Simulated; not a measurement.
A nudged elastic band was laid between two geometries of H4NOSi (7 atoms, charge 0, multiplicity 2).

Computed with UKS PBE-D4/def2-SVP.

| Item | Value |
| --- | --- |
| movable images | 7 |
| climbing image | yes |
| spring | 5.0 eV/Å² |
| optimiser | quadratic models (default) |
| start path | through a guess of the saddle point |
| force threshold | 0.03 eV/Å |
| iteration limit | 60 |
| end points | relaxed |

First end point:

```xyz
7
Properties=species:S:1:pos:R:3
N -0.693 0.516 -0.590
Si 0.301 0.161 0.812
O 1.650 -0.713 0.293
H -0.344 1.158 -1.308
H -1.693 0.680 -0.437
H -0.631 -0.647 1.706
H 1.471 -1.223 -0.521
```

Last end point:

```xyz
7
Properties=species:S:1:pos:R:3
N -0.524 0.629 -0.645
Si 0.267 1.077 0.938
O 1.059 -0.958 0.681
H -0.220 1.087 -1.513
H -1.543 0.494 -0.684
H 0.564 -1.530 1.303
H 0.458 -0.867 -0.127
```

Problem. What changes between the two ends?

Solution. Bonds broken: Si2–H6. Bonds formed: O3–H6.

Problem. What energy profile does the band end with?

Solution. It converged. The highest image is number 5 of 0 to 8, 200.7 kJ/mol above the first end and 74.1 kJ/mol above the last; the last end lies 126.6 kJ/mol above the first. The profile has 2 maxima (images 1, 5) with wells between them (image 2): this band takes more than one step, which may be the mechanism or a detour left from its start path. Neighbouring images differ by up to 1.7 eV, so the band resolves the path poorly. A vibrational analysis at the climbing image gives one clearly imaginary mode, 1127i cm⁻¹: a first-order saddle point.

```csv
image,path coordinate (Å),energy (kJ/mol),Si2–H6 (Å),O3–H6 (Å)
0,0.00,0.0,1.52,2.68
1,0.93,2.7,1.52,2.55
2,1.87,0.1,1.51,2.51
3,2.80,2.9,1.51,2.49
4,3.74,40.6,1.50,2.28
5,4.67,200.7,1.71,1.32
6,5.22,148.7,2.17,1.00
7,5.76,132.8,2.50,0.98
8,6.31,126.6,2.65,0.98
```

Problem. What is the geometry of the highest image?

Solution. 
```xyz
7
Properties=species:S:1:pos:R:3:forces:R:3
N -0.571 0.753 -0.619 0.00 0.00 0.00
Si 0.386 0.762 0.857 0.00 0.00 0.00
O 1.210 -1.029 0.607 0.00 0.00 0.00
H -0.716 1.623 -1.139 0.00 0.00 0.00
H -1.249 0.042 -0.911 0.00 0.00 0.00
H 0.170 -0.850 1.397 0.00 0.00 0.00
H 0.832 -1.369 -0.237 0.00 0.00 0.00
```

The band took 45 iterations and of the order of 9 core-minutes.

Time of the run: 4.7 min on 2 threads of Arm Neoverse V2, on a shared host, peak memory 0.13 GiB.
